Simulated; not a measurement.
Input file:

```yaml
crystal:
  periodic: [false, false, false]
  atoms:
    - {symbol: Ge, position_ang: [0.000000, 0.000000, 0.000000]}
    - {symbol: O, position_ang: [0.000000, 0.000000, 1.685800]}
basis:
  gaussian: {orbitals: STO-3G}
total_charge: -1
magnetization: {spin_polarized: false, initial_magnetization: 3}
correlation: {method: sc_nevpt2, electrons: valence, active_space: {window: {electrons: 7, orbitals: 5}}}
```

```sh
$ dft run in.yaml --threads 1 --pin off --events-out ev --progress --plain --max-ram 2393MiB
```

The program prints:

```
248 factors; integrals over basis functions are off by at most 2.7e-5 eV
mean field evaluation 1: about -57830.5250 eV, gradient 1.7e1 eV
mean field evaluation 2: about -57830.5645 eV, gradient 1.7e1 eV
mean field evaluation 4: about -57832.1722 eV, gradient 1.1e0 eV
mean field evaluation 8: about -57832.1916 eV, gradient 1.2e-2 eV
mean field evaluation 16: about -57830.6997 eV, gradient 1.7e-1 eV
mean field evaluation 32: about -57830.8437 eV, gradient 9.8e-1 eV
mean field -57832.19161057 eV, -2125.2938416211 hartree, gradient 1.7e-6 eV, S^2 3.750000; 8 other end points of the search recorded, 0 dependent functions left out
reference -57832.19161057 eV, -2125.2938416211 hartree; 22, 19 occupied and 1, 4 virtual orbitals, 248 factors
state -57832.19997361 eV, -2125.2941489569 hartree
state -57832.19997361 eV, -2125.2941489569 hartree; corrected -57832.66106683 eV, -2125.3110938205 hartree
Total energy: -57832.66106683 eV, -2125.3110938205 hartree
```

Natural occupations: 1.9997 1.9997 1.0003 1.0003 1.0000.

Ran on 1 thread of Arm Neoverse V1, shared host: 0.78 s wall, 0.07 GiB peak host memory.
